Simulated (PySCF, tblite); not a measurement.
# Si3H8: changes of charge, part 2 of 2

tblite 0.8.0 and PySCF 2.14.0. Atoms count from 0.

## 12. Geometry optimisation at PBE0-D3(BJ)/def2-SVP

This step treats Si3H8+ (doublet).

Job settings and geometry (Å):

```
{"job": {"xc": "PBE0", "basis": "def2-SVP", "d3": "d3bj", "grid": 1, "kind": "geom"}, "charge": 1, "multiplicity": 2}
Si     1.561319     0.870077    -0.016086
Si     0.258741    -1.209094    -0.118621
Si    -1.774304     0.148236     0.088322
H      2.880460     0.150670    -0.053882
H      1.220934     1.642492    -1.243133
H      1.237274     1.533637     1.276875
H      0.480647    -2.086679     1.059794
H      0.377678    -1.891253    -1.433454
H     -1.792928     1.096576    -1.059546
H     -1.724104     0.771623     1.440167
H     -2.698075    -1.030246    -0.041770
```

The program printed:

```text
step   0  E = -872.28740096  max force = 0.002208
step   1  E = -872.28700118  max force = 0.005618
step   2  E = -872.28746046  max force = 0.000880
step   3  E = -872.28747914  max force = 0.000212
step   4  E = -872.28748685  max force = 0.000195
optimisation converged
```

Wall time 14 s (1 thread of AMD EPYC 9R14, shared host); peak memory 0.48 GiB.

Relaxation path: (the energy doesn't fall at every step)

```
step  energy from step 0 (eV)  largest force component (eV/Å)
   0                   0.0000                          0.1135
   1                   0.0109                          0.2889
   2                  -0.0016                          0.0453
   3                  -0.0021                          0.0109
   4                  -0.0023                          0.0100
```

Distances of close pairs at the start and the end, largest changes first:

```csv
bond,before (Å),after (Å),change (Å)
Si0–H3,1.503,1.496,-0.007
Si2–H10,1.503,1.496,-0.007
Si0–H4,1.489,1.482,-0.007
Si2–H9,1.490,1.482,-0.007
Si0–H5,1.489,1.482,-0.007
Si2–H8,1.489,1.483,-0.006
Si1–Si2,2.453,2.454,+0.000
Si1–H6,1.486,1.486,+0.000
```

The next job starts from the end point, and lists it.

```csv
at the end point,value
point group (found at 0.08 Å tolerance),C2
"rotational constants (GHz, main isotopes)","6.068, 2.555, 1.929"
⟨S²⟩,0.755
```

## 13. Harmonic vibrations (Si3H8+ (doublet)): PBE0-D3(BJ)/def2-SVP

Job settings and geometry (Å):

```
{"job": {"xc": "PBE0", "basis": "def2-SVP", "d3": "d3bj", "grid": 2, "kind": "hessian"}, "charge": 1, "multiplicity": 2}
Si     1.552455     0.878967    -0.057109
Si     0.264243    -1.210392    -0.130063
Si    -1.768503     0.136799     0.139650
H      2.864549     0.195558    -0.276520
H      1.084280     1.725002    -1.180297
H      1.352985     1.443153     1.299142
H      0.557494    -2.083371     1.036407
H      0.314788    -1.892788    -1.449269
H     -1.870038     0.984201    -1.072698
H     -1.643401     0.866779     1.423681
H     -2.681049    -1.047938     0.165468
```

The program printed:

```text
coarse grid: 9832 points
cycle   1  E = -872.1549142426  dE = -6.418e-02  |g| = 1.772e-01  |ddm| = 1.981e+00
cycle   2  E = -872.1656237431  dE = -1.071e-02  |g| = 1.375e-01  |ddm| = 4.709e-01
cycle   3  E = -872.1807073556  dE = -1.508e-02  |g| = 1.491e-02  |ddm| = 2.171e-01
cycle   4  E = -872.1809068019  dE = -1.994e-04  |g| = 4.370e-03  |ddm| = 2.719e-02
cycle   5  E = -872.1809267823  dE = -1.998e-05  |g| = 9.889e-04  |ddm| = 8.969e-03
cycle   6  E = -872.1809278862  dE = -1.104e-06  |g| = 3.451e-04  |ddm| = 2.417e-03
final grid: 78760 points
cycle   7  E = -872.2874743037  dE = -4.640e-06  |g| = 2.738e-04  |ddm| = 8.858e-03
cycle   8  E = -872.2874743683  dE = -6.461e-08  |g| = 1.578e-04  |ddm| = 9.190e-04
cycle   9  E = -872.2874743911  dE = -2.277e-08  |g| = 4.984e-05  |ddm| = 3.358e-04
cycle  10  E = -872.2874743940  dE = -2.895e-09  |g| = 9.697e-06  |ddm| = 1.069e-04
cycle  11  E = -872.2874743941  dE = -1.849e-10  |g| = 5.343e-06  |ddm| = 2.893e-05
cycle  12  E = -872.2874743942  dE = -4.070e-11  |g| = 1.825e-06  |ddm| = 1.478e-05
converged SCF energy = -872.2874743942

mode    cm-1
  1     -83.1
  2     106.6
  3     108.8
  4     243.4
  5     310.1
  6     318.2
  7     322.1
  8     349.9
  9     490.5
 10     518.1
 11     531.8
 12     563.6
 13     746.7
 14     806.3
 15     873.4
 16     874.6
 17     886.6
 18     902.1
 19     911.5
 20    2206.9
 21    2208.6
 22    2264.0
 23    2290.9
 24    2294.7
 25    2296.3
 26    2315.2
 27    2319.9
ZPE 168.340  H(298)-E 192.808  G(298)-E 85.196 kJ/mol  S 360.93 J/(mol K)
```

Run time: 2.1 min. Hardware: 1 thread of AMD EPYC 9R14, shared host; peak memory 1.6 GiB.

Zero-point energy 168.34 kJ/mol (xTB gave 159.50). The log holds an imaginary mode, so this geometry is no minimum and the value is not that of one.

## 14. Single point (Si₃H₈): wB97X-D3(BJ)/ma-def2-TZVP

Geometry: PBE0-D3(BJ)/def2-SVP, that of another charge or spin state.

Settings changed since step 13:

```diff
@@ -1,2 +1,2 @@
-{"job": {"xc": "PBE0", "basis": "def2-SVP", "d3": "d3bj", "grid": 2, "kind": "hessian"}, "charge": 1, "multiplicity": 2}
+{"job": {"kind": "sp", "xc": "wB97X", "basis": "ma-def2-TZVP", "d3": "d3bj", "grid": 2}, "charge": 0, "multiplicity": 1}
 Si     1.552455     0.878967    -0.057109
```

The program printed:

```text
coarse grid: 9832 points
cycle   1  E = -873.3415081834  dE = -4.916e-01  |g| = 2.141e-01  |ddm| = 2.251e+00
cycle   2  E = -873.3587021668  dE = -1.719e-02  |g| = 8.096e-02  |ddm| = 2.462e-01
cycle   3  E = -873.3603306167  dE = -1.628e-03  |g| = 2.427e-02  |ddm| = 8.275e-02
cycle   4  E = -873.3605862713  dE = -2.557e-04  |g| = 4.167e-03  |ddm| = 3.662e-02
cycle   5  E = -873.3605939212  dE = -7.650e-06  |g| = 1.124e-03  |ddm| = 6.048e-03
final grid: 78760 points
cycle   6  E = -873.3608541508  dE = -1.073e-05  |g| = 1.612e-03  |ddm| = 8.707e-03
cycle   7  E = -873.3608545440  dE = -3.932e-07  |g| = 5.127e-04  |ddm| = 1.847e-03
cycle   8  E = -873.3608545943  dE = -5.030e-08  |g| = 1.181e-04  |ddm| = 4.896e-04
cycle   9  E = -873.3608546062  dE = -1.192e-08  |g| = 3.746e-05  |ddm| = 3.332e-04
cycle  10  E = -873.3608546074  dE = -1.197e-09  |g| = 1.083e-05  |ddm| = 1.094e-04
converged SCF energy = -873.3608546074
```

Wall time 4.2 s (1 thread of AMD EPYC 9R14, shared host); peak memory 0.63 GiB.

## 15. Single point (Si3H8+ (doublet)): wB97X-D3(BJ)/ma-def2-TZVP

Geometry: PBE0-D3(BJ)/def2-SVP.

Settings changed since step 14:

```diff
@@ -1,2 +1,2 @@
-{"job": {"kind": "sp", "xc": "wB97X", "basis": "ma-def2-TZVP", "d3": "d3bj", "grid": 2}, "charge": 0, "multiplicity": 1}
+{"job": {"kind": "sp", "xc": "wB97X", "basis": "ma-def2-TZVP", "d3": "d3bj", "grid": 2}, "charge": 1, "multiplicity": 2}
 Si     1.552455     0.878967    -0.057109
```

The program printed:

```text
final grid: 78760 points
cycle   1  E = -873.0474855576  dE = -2.831e-02  |g| = 9.320e-02  |ddm| = 3.353e-01
cycle   2  E = -873.0516654903  dE = -4.180e-03  |g| = 4.823e-02  |ddm| = 1.299e-01
cycle   3  E = -873.0527031937  dE = -1.038e-03  |g| = 4.833e-03  |ddm| = 3.647e-02
cycle   4  E = -873.0527429444  dE = -3.975e-05  |g| = 1.852e-03  |ddm| = 8.338e-03
cycle   5  E = -873.0527507583  dE = -7.814e-06  |g| = 4.083e-04  |ddm| = 4.178e-03
cycle   6  E = -873.0527511844  dE = -4.262e-07  |g| = 1.519e-04  |ddm| = 8.064e-04
cycle   7  E = -873.0527512562  dE = -7.175e-08  |g| = 5.439e-05  |ddm| = 3.454e-04
cycle   8  E = -873.0527512672  dE = -1.105e-08  |g| = 1.855e-05  |ddm| = 1.413e-04
cycle   9  E = -873.0527512682  dE = -1.020e-09  |g| = 6.395e-06  |ddm| = 4.686e-05
converged SCF energy = -873.0527512682
```

Wall time 7.1 s (1 thread of AMD EPYC 9R14, shared host); peak memory 0.7 GiB.

## 16. Single point (Si3H8): wB97X-D3(BJ)/ma-def2-TZVP in dimethylsulfoxide

Geometry: PBE0-D3(BJ)/def2-SVP.

Job settings and geometry (Å):

```
{"job": {"kind": "sp", "xc": "wB97X", "basis": "ma-def2-TZVP", "d3": "d3bj", "grid": 2, "solvent": "dimethylsulfoxide"}, "charge": 0, "multiplicity": 1}
Si     1.803632     0.731490    -0.036046
Si     0.196077    -0.974478    -0.068789
Si    -1.943204    -0.024688     0.073809
H      3.185097     0.185555    -0.206997
H      1.525909     1.701220    -1.140424
H      1.727778     1.460121     1.267932
H      0.419990    -1.903095     1.084605
H      0.315282    -1.759592    -1.338583
H     -2.162201     0.881089    -1.096028
H     -2.049693     0.782414     1.328512
H     -3.008785    -1.073487     0.080860
```

The program printed:

```text
final grid: 78760 points
cycle   1  E = -873.3942353508  dE = -2.686e-05  |g| = 2.461e-03  |ddm| = 1.660e-02
cycle   2  E = -873.3942377572  dE = -2.406e-06  |g| = 9.378e-04  |ddm| = 6.758e-03
cycle   3  E = -873.3942380810  dE = -3.237e-07  |g| = 2.764e-04  |ddm| = 1.355e-03
cycle   4  E = -873.3942381357  dE = -5.474e-08  |g| = 7.346e-05  |ddm| = 9.502e-04
cycle   5  E = -873.3942381406  dE = -4.897e-09  |g| = 1.543e-05  |ddm| = 2.778e-04
converged SCF energy = -873.3942381406
```

Wall time 3.4 s (1 thread of AMD EPYC 9R14, shared host); peak memory 0.7 GiB.

## 17. Single point (Si₃H₈+ (doublet)): wB97X-D3(BJ)/ma-def2-TZVP in dimethylsulfoxide

Geometry: PBE0-D3(BJ)/def2-SVP.

Job settings and geometry (Å):

```
{"job": {"kind": "sp", "xc": "wB97X", "basis": "ma-def2-TZVP", "d3": "d3bj", "grid": 2, "solvent": "dimethylsulfoxide"}, "charge": 1, "multiplicity": 2}
Si     1.552455     0.878967    -0.057109
Si     0.264243    -1.210392    -0.130063
Si    -1.768503     0.136799     0.139650
H      2.864549     0.195558    -0.276520
H      1.084280     1.725002    -1.180297
H      1.352985     1.443153     1.299142
H      0.557494    -2.083371     1.036407
H      0.314788    -1.892788    -1.449269
H     -1.870038     0.984201    -1.072698
H     -1.643401     0.866779     1.423681
H     -2.681049    -1.047938     0.165468
```

The program printed:

```text
final grid: 78760 points
cycle   1  E = -873.1324357179  dE = -3.015e-04  |g| = 5.444e-03  |ddm| = 4.475e-02
cycle   2  E = -873.1324589990  dE = -2.328e-05  |g| = 1.888e-03  |ddm| = 1.426e-02
cycle   3  E = -873.1324618806  dE = -2.882e-06  |g| = 5.897e-04  |ddm| = 2.683e-03
cycle   4  E = -873.1324624167  dE = -5.361e-07  |g| = 1.889e-04  |ddm| = 1.752e-03
cycle   5  E = -873.1324625029  dE = -8.622e-08  |g| = 7.601e-05  |ddm| = 5.084e-04
cycle   6  E = -873.1324625252  dE = -2.227e-08  |g| = 1.730e-05  |ddm| = 2.934e-04
cycle   7  E = -873.1324625263  dE = -1.109e-09  |g| = 6.340e-06  |ddm| = 5.505e-05
converged SCF energy = -873.1324625263
```

Wall time 6 s (1 thread of AMD EPYC 9R14, shared host); peak memory 0.71 GiB.

## 18. Changes of charge: wB97X-D3(BJ)/ma-def2-TZVP

This step combines the energies above: geometries from PBE0-D3(BJ)/def2-SVP, zero-point and thermal terms from PBE0-D3(BJ)/def2-SVP.

Job settings and geometry (Å):

```
{"job": {"kind": "rx", "dirs": [1], "geom": {"xc": "PBE0", "basis": "def2-SVP", "d3": "d3bj", "grid": 1}, "hess": 1, "level": {"xc": "wB97X", "basis": "ma-def2-TZVP", "d3": "d3bj", "solvents": ["dimethylsulfoxide"]}}, "charge": 0, "multiplicity": 1}
Si     1.803632     0.731490    -0.036046
Si     0.196077    -0.974478    -0.068789
Si    -1.943204    -0.024688     0.073809
H      3.185097     0.185555    -0.206997
H      1.525909     1.701220    -1.140424
H      1.727778     1.460121     1.267932
H      0.419990    -1.903095     1.084605
H      0.315282    -1.759592    -1.338583
H     -2.162201     0.881089    -1.096028
H     -2.049693     0.782414     1.328512
H     -3.008785    -1.073487     0.080860
```

Output (the driver's rows laid out field by field):

```text
ionisation and electron attachment, wB97X-D3(BJ)/ma-def2-TZVP // PBE0-D3(BJ)/def2-SVP

row 1
  change                  oxidation
  charge                  1
  multiplicity            2
  vertical_ev             10.0617
  vertical_s2             0.762
  formula                 H8Si3
  kept                    yes
  pieces                  1
  point_group             C2
  faults                  imaginary_mode
  adiabatic_electronic_ev 9.2781
  adiabatic_ev            9.2241
  free_energy_ev          9.2072
  s2                      0.758
  bonds_moved             0 1 2.344 2.456; 1 2 2.345 2.454; 0 4 1.496 1.482; 2 9 1.496 1.482
  spin_on                 1 Si 0.442; 0 Si 0.233; 2 Si 0.229
  charge_moved            1 Si 0.211; 0 Si 0.164; 2 Si 0.162
  vertical_back_ev        8.3839
  relaxation_parent_ev    0.8942
  relaxation_ion_ev       0.7836
  reorganisation_ev       1.6778
  solution                solvent dimethylsulfoxide, absolute_potential_v 7.0524, solvation_parent_kj -1.37, solvation_ion_kj -209.28
```

Run time: 6.7 min. Hardware: 1 thread of AMD EPYC 9R14, shared host; peak memory 0.71 GiB.

Energy taken up on oxidation, or given off on reduction (eV; adiabatic with zero-point energy):

```
                    change  product  vertical  adiabatic  free energy  reorganisation  ⟨S²⟩
oxidation (multiplicity 2)    H8Si3     10.06       9.22         9.21            1.68  0.76
```

On oxidation to multiplicity 2 charge changes most on Si1 (+0.21 e), Si0 (+0.16 e), Si2 (+0.16 e); the spin sits on Si1 (0.44), Si0 (0.23), Si2 (0.23); the bond Si0–Si1 goes from 2.344 to 2.456 Å; the absolute potential is 7.05 V in dimethylsulfoxide.

The driver flags rows whose values are rough: an imaginary mode (oxidation).

## 19. Single point (Si₃H₈): wB97X-D3(BJ)/def2-TZVP

Geometry: PBE0-D3(BJ)/def2-SVP.

Settings changed since step 18:

```diff
@@ -1,2 +1,2 @@
-{"job": {"kind": "rx", "dirs": [1], "geom": {"xc": "PBE0", "basis": "def2-SVP", "d3": "d3bj", "grid": 1}, "hess": 1, "level": {"xc": "wB97X", "basis": "ma-def2-TZVP", "d3": "d3bj", "solvents": ["dimethylsulfoxide"]}}, "charge": 0, "multiplicity": 1}
+{"job": {"kind": "sp", "xc": "wB97X", "basis": "def2-TZVP", "d3": "d3bj", "grid": 2}, "charge": 0, "multiplicity": 1}
 Si     1.803632     0.731490    -0.036046
```

The program printed:

```text
coarse grid: 9832 points
cycle   1  E = -873.3726853563  dE = -4.625e-01  |g| = 2.218e-01  |ddm| = 2.247e+00
cycle   2  E = -873.3905912929  dE = -1.791e-02  |g| = 8.971e-02  |ddm| = 2.444e-01
cycle   3  E = -873.3925830850  dE = -1.992e-03  |g| = 2.430e-02  |ddm| = 9.045e-02
cycle   4  E = -873.3928626595  dE = -2.796e-04  |g| = 3.423e-03  |ddm| = 3.452e-02
cycle   5  E = -873.3928702456  dE = -7.586e-06  |g| = 9.341e-04  |ddm| = 6.335e-03
final grid: 78760 points
cycle   6  E = -873.3935925672  dE = -1.025e-05  |g| = 1.582e-03  |ddm| = 6.984e-03
cycle   7  E = -873.3935928991  dE = -3.319e-07  |g| = 4.717e-04  |ddm| = 1.549e-03
cycle   8  E = -873.3935929343  dE = -3.518e-08  |g| = 9.731e-05  |ddm| = 3.808e-04
cycle   9  E = -873.3935929417  dE = -7.459e-09  |g| = 2.174e-05  |ddm| = 2.802e-04
converged SCF energy = -873.3935929417
```

Wall time 3.3 s (1 thread of AMD EPYC 9R14, shared host); peak memory 0.62 GiB.

## 20. Single point (Si3H8+ (doublet)): wB97X-D3(BJ)/def2-TZVP

Geometry: PBE0-D3(BJ)/def2-SVP, that of another charge or spin state.

Settings changed since step 19:

```diff
@@ -1,2 +1,2 @@
-{"job": {"kind": "sp", "xc": "wB97X", "basis": "def2-TZVP", "d3": "d3bj", "grid": 2}, "charge": 0, "multiplicity": 1}
+{"job": {"kind": "sp", "xc": "wB97X", "basis": "def2-TZVP", "d3": "d3bj", "grid": 2}, "charge": 1, "multiplicity": 2}
 Si     1.803632     0.731490    -0.036046
```

The program printed:

```text
final grid: 78760 points
cycle   1  E = -873.0176937895  dE = -2.883e-02  |g| = 9.756e-02  |ddm| = 3.415e-01
cycle   2  E = -873.0223454485  dE = -4.652e-03  |g| = 5.302e-02  |ddm| = 1.345e-01
cycle   3  E = -873.0236408652  dE = -1.295e-03  |g| = 5.921e-03  |ddm| = 3.960e-02
cycle   4  E = -873.0237109467  dE = -7.008e-05  |g| = 2.433e-03  |ddm| = 1.031e-02
cycle   5  E = -873.0237264923  dE = -1.555e-05  |g| = 5.977e-04  |ddm| = 5.577e-03
cycle   6  E = -873.0237274838  dE = -9.915e-07  |g| = 2.362e-04  |ddm| = 1.263e-03
cycle   7  E = -873.0237276855  dE = -2.017e-07  |g| = 1.024e-04  |ddm| = 5.588e-04
cycle   8  E = -873.0237277445  dE = -5.893e-08  |g| = 4.619e-05  |ddm| = 3.123e-04
cycle   9  E = -873.0237277574  dE = -1.290e-08  |g| = 1.983e-05  |ddm| = 1.607e-04
cycle  10  E = -873.0237277597  dE = -2.326e-09  |g| = 7.316e-06  |ddm| = 7.447e-05
converged SCF energy = -873.0237277597
```

It took 6.6 s on 1 thread of AMD EPYC 9R14, shared host; peak memory 0.68 GiB.

## 21. Single point (Si3H8): wB97X-D3(BJ)/def2-TZVP

Geometry: PBE0-D3(BJ)/def2-SVP, that of another charge or spin state.

Job settings and geometry (Å):

```
{"job": {"kind": "sp", "xc": "wB97X", "basis": "def2-TZVP", "d3": "d3bj", "grid": 2}, "charge": 0, "multiplicity": 1}
Si     1.552455     0.878967    -0.057109
Si     0.264243    -1.210392    -0.130063
Si    -1.768503     0.136799     0.139650
H      2.864549     0.195558    -0.276520
H      1.084280     1.725002    -1.180297
H      1.352985     1.443153     1.299142
H      0.557494    -2.083371     1.036407
H      0.314788    -1.892788    -1.449269
H     -1.870038     0.984201    -1.072698
H     -1.643401     0.866779     1.423681
H     -2.681049    -1.047938     0.165468
```

The program printed:

```text
coarse grid: 9832 points
cycle   1  E = -873.3414552645  dE = -4.921e-01  |g| = 2.139e-01  |ddm| = 2.262e+00
cycle   2  E = -873.3585894548  dE = -1.713e-02  |g| = 8.061e-02  |ddm| = 2.373e-01
cycle   3  E = -873.3602008548  dE = -1.611e-03  |g| = 2.425e-02  |ddm| = 8.115e-02
cycle   4  E = -873.3604520221  dE = -2.512e-04  |g| = 4.149e-03  |ddm| = 3.351e-02
cycle   5  E = -873.3604594381  dE = -7.416e-06  |g| = 1.116e-03  |ddm| = 5.825e-03
final grid: 78760 points
cycle   6  E = -873.3607196004  dE = -1.067e-05  |g| = 1.608e-03  |ddm| = 7.312e-03
cycle   7  E = -873.3607199879  dE = -3.875e-07  |g| = 5.109e-04  |ddm| = 1.768e-03
cycle   8  E = -873.3607200368  dE = -4.894e-08  |g| = 1.167e-04  |ddm| = 5.046e-04
cycle   9  E = -873.3607200482  dE = -1.135e-08  |g| = 3.679e-05  |ddm| = 3.506e-04
cycle  10  E = -873.3607200493  dE = -1.111e-09  |g| = 1.054e-05  |ddm| = 1.177e-04
converged SCF energy = -873.3607200493
```

Wall time 3.6 s (1 thread of AMD EPYC 9R14, shared host); peak memory 0.65 GiB.

## 22. Single point (Si3H8+ (doublet)): wB97X-D3(BJ)/def2-TZVP

Geometry: PBE0-D3(BJ)/def2-SVP.

Settings changed since step 21:

```diff
@@ -1,2 +1,2 @@
-{"job": {"kind": "sp", "xc": "wB97X", "basis": "def2-TZVP", "d3": "d3bj", "grid": 2}, "charge": 0, "multiplicity": 1}
+{"job": {"kind": "sp", "xc": "wB97X", "basis": "def2-TZVP", "d3": "d3bj", "grid": 2}, "charge": 1, "multiplicity": 2}
 Si     1.552455     0.878967    -0.057109
```

The program printed:

```text
final grid: 78760 points
cycle   1  E = -873.0472488025  dE = -2.818e-02  |g| = 9.311e-02  |ddm| = 3.356e-01
cycle   2  E = -873.0514075232  dE = -4.159e-03  |g| = 4.822e-02  |ddm| = 1.250e-01
cycle   3  E = -873.0524437928  dE = -1.036e-03  |g| = 4.811e-03  |ddm| = 3.563e-02
cycle   4  E = -873.0524830482  dE = -3.926e-05  |g| = 1.850e-03  |ddm| = 7.876e-03
cycle   5  E = -873.0524908853  dE = -7.837e-06  |g| = 4.069e-04  |ddm| = 3.882e-03
cycle   6  E = -873.0524913076  dE = -4.222e-07  |g| = 1.512e-04  |ddm| = 7.782e-04
cycle   7  E = -873.0524913785  dE = -7.099e-08  |g| = 5.472e-05  |ddm| = 3.303e-04
cycle   8  E = -873.0524913898  dE = -1.122e-08  |g| = 1.840e-05  |ddm| = 1.387e-04
cycle   9  E = -873.0524913908  dE = -9.886e-10  |g| = 6.457e-06  |ddm| = 4.503e-05
converged SCF energy = -873.0524913908
```

Run time: 6.2 s. Hardware: 1 thread of AMD EPYC 9R14, shared host; peak memory 0.68 GiB.

## 23. Changes of charge: wB97X-D3(BJ)/def2-TZVP

This step combines the energies above: geometries from PBE0-D3(BJ)/def2-SVP, zero-point and thermal terms from PBE0-D3(BJ)/def2-SVP.

Job settings and geometry (Å):

```
{"job": {"kind": "rx", "dirs": [1], "geom": {"xc": "PBE0", "basis": "def2-SVP", "d3": "d3bj", "grid": 1}, "hess": 1, "level": {"xc": "wB97X", "basis": "def2-TZVP", "d3": "d3bj"}}, "charge": 0, "multiplicity": 1}
Si     1.803632     0.731490    -0.036046
Si     0.196077    -0.974478    -0.068789
Si    -1.943204    -0.024688     0.073809
H      3.185097     0.185555    -0.206997
H      1.525909     1.701220    -1.140424
H      1.727778     1.460121     1.267932
H      0.419990    -1.903095     1.084605
H      0.315282    -1.759592    -1.338583
H     -2.162201     0.881089    -1.096028
H     -2.049693     0.782414     1.328512
H     -3.008785    -1.073487     0.080860
```

Output (the driver's rows laid out field by field):

```text
ionisation and electron attachment, wB97X-D3(BJ)/def2-TZVP // PBE0-D3(BJ)/def2-SVP

row 1
  change                  oxidation
  charge                  1
  multiplicity            2
  vertical_ev             10.0645
  vertical_s2             0.762
  formula                 H8Si3
  kept                    yes
  pieces                  1
  point_group             C2
  faults                  imaginary_mode
  adiabatic_electronic_ev 9.2818
  adiabatic_ev            9.2278
  free_energy_ev          9.211
  s2                      0.758
  bonds_moved             0 1 2.344 2.456; 1 2 2.345 2.454; 0 4 1.496 1.482; 2 9 1.496 1.482
  spin_on                 1 Si 0.442; 0 Si 0.233; 2 Si 0.229
  charge_moved            1 Si 0.211; 0 Si 0.164; 2 Si 0.162
  vertical_back_ev        8.3873
  relaxation_parent_ev    0.8945
  relaxation_ion_ev       0.7827
  reorganisation_ev       1.6772
```

It took 20 s on 1 thread of AMD EPYC 9R14, shared host; peak memory 0.68 GiB.

Energy taken up on oxidation, or given off on reduction (eV; adiabatic with zero-point energy):

| change | product | vertical | adiabatic | free energy | reorganisation | ⟨S²⟩ |
| --- | --- | --- | --- | --- | --- | --- |
| oxidation (multiplicity 2) | H8Si3 | 10.06 | 9.23 | 9.21 | 1.68 | 0.76 |

On oxidation to multiplicity 2 charge changes most on Si1 (+0.21 e), Si0 (+0.16 e), Si2 (+0.16 e); the spin sits on Si1 (0.44), Si0 (0.23), Si2 (0.23); the bond Si0–Si1 goes from 2.344 to 2.456 Å.

The driver flags rows whose values are rough: an imaginary mode (oxidation).

## 24. Summary of results

What follows sums up all 2 parts.

| quantity | value |
| --- | --- |
| strongest single infrared mode (GFN2-xTB) | 623 cm⁻¹, 828 km/mol |
| zero-point energy (GFN2-xTB) | 39.6 kcal/mol |
| rotational constants (main isotopes) | 8.87, 2.04, 1.76 GHz |
| ionisation energy (wB97X-D3(BJ)/ma-def2-TZVP) | vertical 10.06 eV, adiabatic 9.22 eV |
| ionisation energy (wB97X-D3(BJ)/def2-TZVP) | vertical 10.06 eV, adiabatic 9.23 eV |

What this shows: All 27 modes are real, so the xTB geometry is a minimum. The strongest single mode, at 623 cm⁻¹, moves mainly H6 and H7. Unscaled tight-binding wavenumbers are off by several per cent, some by more. Its intensities can rank the bands wrongly. The optimisation took 6 steps and gained 0.139 eV; among the close pairs (by a distance rule), Si1–Si2 changed most, from 2.314 to 2.345 Å (PBE0/def2-SVP). At wB97X-D3(BJ)/ma-def2-TZVP, relaxation with the zero-point term after oxidation moves the energy taken up from 10.06 eV (vertical) to 9.22 eV (adiabatic, with zero-point energy). The driver flags rows whose values are rough: an imaginary mode (oxidation).
